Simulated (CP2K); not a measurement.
**GFN2-xTB run of AlHSCl (SMILES [SH][Al][Cl])**

What is the energy difference between two shapes of AlHSCl at GFN2-xTB? 

The results are computed with CP2K 2026.2.

3 further runs of the same task are left out: 1 that didn't finish, 2 set aside as unsound or not needed.

## Step 1: The structure to begin with

AlHSCl: 4 atoms, total charge 0, spin state doublet. As SMILES, `[SH][Al][Cl]`. The shape is that of a PBE0-D4/def2-TZVP optimisation.

Bond lengths: S1–Al2 2.193 Å, Al2–Cl3 2.107 Å, S1–H4 1.345 Å. Angles: S1–Al2–Cl3 115.5°, Al2–S1–H4 92.8°.

## Step 2: Energy and gradient at GFN2-xTB

File gas.inp:

```
&GLOBAL
   PROJECT_NAME gas
   RUN_TYPE ENERGY_FORCE
   PRINT_LEVEL MEDIUM
&END GLOBAL

&FORCE_EVAL
   METHOD QS
   &DFT
      MULTIPLICITY 2
      SPIN_POLARIZED T
      &QS
         METHOD XTB
         EPS_DEFAULT 1.0E-10
         &XTB
            GFN_TYPE TBLITE
            &TBLITE
               METHOD GFN2
            &END TBLITE
            CHECK_ATOMIC_CHARGES F
         &END XTB
      &END QS
      &POISSON
         PERIODIC NONE
         POISSON_SOLVER ANALYTIC
      &END POISSON
      &SCF
         SCF_GUESS ATOMIC
         EPS_SCF 1.0E-07
         MAX_SCF 150
         ADDED_MOS 2
         &DIAGONALIZATION
            ALGORITHM STANDARD
         &END DIAGONALIZATION
         &MIXING
            METHOD DIRECT_P_MIXING
            ALPHA 0.4
         &END MIXING
         &SMEAR ON
            METHOD FERMI_DIRAC
            ELECTRONIC_TEMPERATURE [K] 300
         &END SMEAR
      &END SCF
      &PRINT
         &MOMENTS
            PERIODIC F
            REFERENCE COM
            MAX_MOMENT 1
         &END MOMENTS
         &MO ON
            ENERGIES T
            OCCUPATION_NUMBERS T
            NDIGITS 6
            &EACH
               QS_SCF 0
            &END EACH
            ADD_LAST NUMERIC
         &END MO
         &HIRSHFELD OFF
         &END HIRSHFELD
      &END PRINT
   &END DFT
   &SUBSYS
      # vacuum box
      &CELL
         ABC 16.8 20.5 17.4
         PERIODIC NONE
      &END CELL
      &COORD
         UNIT bohr
         S      0.8311015     1.8611913    -1.4072790
         Al    -0.7447411    -0.9938070     1.1510322
         Cl     0.4274560    -4.7382993     0.4743213
         H     -0.4089367     3.7569645    -0.2562469
      &END COORD
      &TOPOLOGY
         &CENTER_COORDINATES
         &END CENTER_COORDINATES
      &END TOPOLOGY
   &END SUBSYS
   # extra output
   &PRINT
      &FORCES ON
      &END FORCES
   &END PRINT
&END FORCE_EVAL
```

Run with:

```bash
$ OMP_NUM_THREADS=1 cp2k.psmp -i gas.inp -o gas.out
```

The log of the run (excerpt; [...] marks lines left out):

```text
CP2K| version string:                                       CP2K version 2026.2
[...]
 GLOBAL| Method name                                                        CP2K
[...]
 GLOBAL| Run type                                                   ENERGY_FORCE
[...]
                             - Atoms:                                          4
[...]
                             - Spherical basis functions:                     28
[...]
 Number of electrons:                                                          9
[...]
  *** SCF run converged in    21 steps ***
[...]
  Fermi energy:                                                -0.33529094057010
[...]
 TB_DIPOLE| Moment [Debye]         -1.76715514       1.86775700       1.81121390
 TB_DIPOLE| Derivative [a.u.]       0.00000000       0.00000000       0.00000000
[...]
 ENERGY| Total FORCE_EVAL ( QS ) energy [hartree]             -9.424930009255345
 FORCES| Atomic forces [hartree/bohr]
 FORCES|   Atom     x               y               z               |f|
 FORCES|      1 -1.88268644E-04  1.17252280E-02 -2.20570731E-03   1.19323745E-02
 FORCES|      2  4.29082127E-03 -2.57882303E-02  5.05631267E-05   2.61428102E-02
 FORCES|      3 -6.78588704E-03  1.72413884E-02  4.84183301E-03   1.91509030E-02
 FORCES|      4  2.68333441E-03 -3.17838619E-03 -2.68668882E-03   4.95183998E-03
 FORCES| Sum     1.08420217E-17  4.42354486E-17 -6.37510877E-17
 FORCES| Total atomic force                                       7.83487431E-17
[...]
```

Wall time 0.5 s (1 thread of Arm Neoverse N1, shared host); peak memory 0.14 GiB.

## Step 3: The distorted shape, same level

File qs.inp:

```
&GLOBAL
  PROJECT_NAME qs
  RUN_TYPE ENERGY_FORCE
  PRINT_LEVEL MEDIUM
&END GLOBAL
&FORCE_EVAL
  METHOD Quickstep
  &DFT
    MULTIPLICITY 2
    UKS T
    &QS
      METHOD XTB
      EPS_DEFAULT 1.0E-10
      &XTB
        GFN_TYPE TBLITE
        &TBLITE
          METHOD GFN2
        &END TBLITE
        CHECK_ATOMIC_CHARGES F
      &END XTB
    &END QS
    &POISSON
      PERIODIC NONE
      POISSON_SOLVER ANALYTIC
    &END POISSON
    &SCF
      SCF_GUESS ATOMIC
      EPS_SCF 1.0E-07
      MAX_SCF 150
      ADDED_MOS 2
      &DIAGONALIZATION
        ALGORITHM STANDARD
      &END DIAGONALIZATION
      &MIXING
        METHOD DIRECT_P_MIXING
        ALPHA 0.4
      &END MIXING
      &SMEAR ON
        METHOD FERMI_DIRAC
        ELECTRONIC_TEMPERATURE [K] 300
      &END SMEAR
    &END SCF
    # extra output
    &PRINT
      &MOMENTS
        PERIODIC F
        REFERENCE COM
        MAX_MOMENT 1
      &END MOMENTS
      &MO ON
        ENERGIES T
        OCCUPATION_NUMBERS T
        NDIGITS 6
        &EACH
          QS_SCF 0
        &END EACH
        ADD_LAST NUMERIC
      &END MO
      &HIRSHFELD OFF
      &END HIRSHFELD
    &END PRINT
  &END DFT
  &SUBSYS
    # box in angstrom
    &CELL
      ABC 16.9 20.5 17.4
      PERIODIC NONE
    &END CELL
    &COORD
      UNIT bohr
      S      0.8614014     1.8145037    -1.3830490
      Al    -0.8306594    -1.0091856     1.2250622
      Cl     0.3588061    -4.6300614     0.5641456
      H     -0.5513219     3.9628199    -0.2425048
    &END COORD
    &TOPOLOGY
      &CENTER_COORDINATES
      &END CENTER_COORDINATES
    &END TOPOLOGY
  &END SUBSYS
  &PRINT
    &FORCES ON
    &END FORCES
  &END PRINT
&END FORCE_EVAL
```

Run with:

```bash
$ OMP_NUM_THREADS=1 cp2k.psmp qs.inp > qs.out
```

The log of the run (excerpt; [...] marks lines left out):

```text
CP2K| version string:                                       CP2K version 2026.2
[...]
 GLOBAL| Method name                                                        CP2K
[...]
 GLOBAL| Run type                                                   ENERGY_FORCE
[...]
                             - Atoms:                                          4
[...]
                             - Spherical basis functions:                     28
[...]
 Number of electrons:                                                          9
[...]
  *** SCF run converged in    22 steps ***
[...]
  Fermi energy:                                                -0.33320575255141
[...]
 TB_DIPOLE| Moment [Debye]         -1.75988034       1.46309296       1.75540970
 TB_DIPOLE| Derivative [a.u.]       0.00000000       0.00000000       0.00000000
[...]
 ENERGY| Total FORCE_EVAL ( QS ) energy [hartree]             -9.419580013224866
 FORCES| Atomic forces [hartree/bohr]
 FORCES|   Atom     x               y               z               |f|
 FORCES|      1 -1.92780579E-02  3.36531147E-02  1.45822175E-02   4.14344870E-02
 FORCES|      2  2.23740058E-03 -5.51640953E-03 -1.61481125E-03   6.16801028E-03
 FORCES|      3 -2.39872787E-03  1.99917971E-03  2.50993251E-03   4.00629207E-03
 FORCES|      4  1.94393852E-02 -3.01358849E-02 -1.54773388E-02   3.90590485E-02
 FORCES| Sum     4.85722573E-17 -3.12250226E-17 -3.46944695E-18
 FORCES| Total atomic force                                       5.78472409E-17
[...]
```

Wall time 0.5 s (1 thread of Arm Neoverse N1, shared host); peak memory 0.14 GiB.

## Step 4: What came out

At GFN2-xTB:

```
                                                  quantity        value
                                 first shape: total energy  -9.42493 Eh
    first shape: dipole moment (from atomic charges alone)       3.15 D
           first shape: HOMO energy (highest over α and β)     -9.34 eV
            first shape: LUMO energy (lowest over α and β)     -8.91 eV
                     first shape: largest force on an atom   1.344 eV/Å
                             distorted shape: total energy  -9.41958 Eh
distorted shape: dipole moment (from atomic charges alone)       2.88 D
       distorted shape: HOMO energy (highest over α and β)     -9.29 eV
        distorted shape: LUMO energy (lowest over α and β)     -8.85 eV
                 distorted shape: largest force on an atom   2.131 eV/Å
                    energy change with the atoms displaced     0.146 eV
```

With the atoms displaced the energy rises by 0.15 eV (14.0 kJ/mol). The first shape isn't relaxed at this level, so the change isn't measured from a minimum. The largest force (first shape) is 1.34 eV/Å: the shape isn't a stationary point for this species at this level. The dipole (first shape) comes from point charges on the atoms alone, without atomic dipoles, so it is partial. The dipole (distorted shape) comes from point charges on the atoms alone, without atomic dipoles, so it is partial.
